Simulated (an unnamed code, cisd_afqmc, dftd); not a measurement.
Reaction: CH4O (methanol, SMILES OC) → CH4O+ (parent SMILES OC, doublet) + e-
Each species at its own B3LYP-D3(BJ)/def2-TZVP minimum (unnamed code).

Property: adiabatic ionisation energy (0 K, harmonic B3LYP-D3(BJ) zero-point energies), in eV. Open shells are spin-unrestricted; no spin-orbit coupling. Cores are frozen in correlated methods. Rows without X2C or -DK are non-relativistic. The Monte Carlo rows (phaseless AFQMC, CISD trial, step 0.005/hartree) carry one-sigma bars that omit the constraint's bias. Outlying blocks are dropped, and bars are widened where a walk drifts. Over all cases where full CI ran beside it in this data, AFQMC minus full CI had a median of +0.1 mEh and passed +0.4 mEh in a tenth of the cases. CBS(X,Y): correlation extrapolated as X^-3, Hartree-Fock from the larger set (Q,5: extrapolated as (X+1)exp(-9√X)). A bracket is a step between two methods taken in the basis named. Functionals run without relativity, which enters their misses. 'core' is core correlation in cc-pwCVTZ, 'X2C' scalar relativity in cc-pVTZ-DK, both at CCSD(T).

Measured: 10.84 eV (CCCBDB table in ASE).

```json
[
 {"level": "r2SCAN/def2-TZVPD", "program": "unnamed code", "adiabatic ionisation energy (eV)": "10.38", "error against that value": "-0.46"},
 {"level": "B3LYP-D3(BJ)/def2-TZVPD", "program": "unnamed code + dftd3", "adiabatic ionisation energy (eV)": "10.59", "error against that value": "-0.25"},
 {"level": "B3LYP-D4/def2-TZVPD", "program": "unnamed code + dftd4", "adiabatic ionisation energy (eV)": "10.61", "error against that value": "-0.23"},
 {"level": "B3LYP/def2-TZVPD", "program": "unnamed code", "adiabatic ionisation energy (eV)": "10.59", "error against that value": "-0.25"},
 {"level": "MP2/cc-pVDZ", "program": "unnamed code", "adiabatic ionisation energy (eV)": "10.58", "error against that value": "-0.26"},
 {"level": "CCSD(T)/cc-pVTZ", "program": "unnamed code", "adiabatic ionisation energy (eV)": "10.68", "error against that value": "-0.16"},
 {"level": "CCSD(T)/CBS(cc-pVQZ,cc-pV5Z)", "program": "unnamed code", "adiabatic ionisation energy (eV)": "10.89", "error against that value": "0.05"},
 {"level": "AFQMC/CISD/cc-pVDZ", "program": "cisd_afqmc", "adiabatic ionisation energy (eV)": "10.30 ± 0.01", "error against that value": "-0.54"},
 {"level": "CCSD(T)/CBS(cc-pVQZ,cc-pV5Z) + [AFQMC/CISD - CCSD(T)]/cc-pVDZ + core + X2C", "program": "unnamed code + cisd_afqmc", "adiabatic ionisation energy (eV)": "10.90 ± 0.01", "error against that value": "0.06"},
 {"level": "CCSD(T)/CBS(cc-pVQZ,cc-pV5Z) + [CCSDT(Q) - CCSD(T)]/cc-pVDZ + core + X2C", "program": "unnamed code", "adiabatic ionisation energy (eV)": "10.88", "error against that value": "0.04"}
]
```
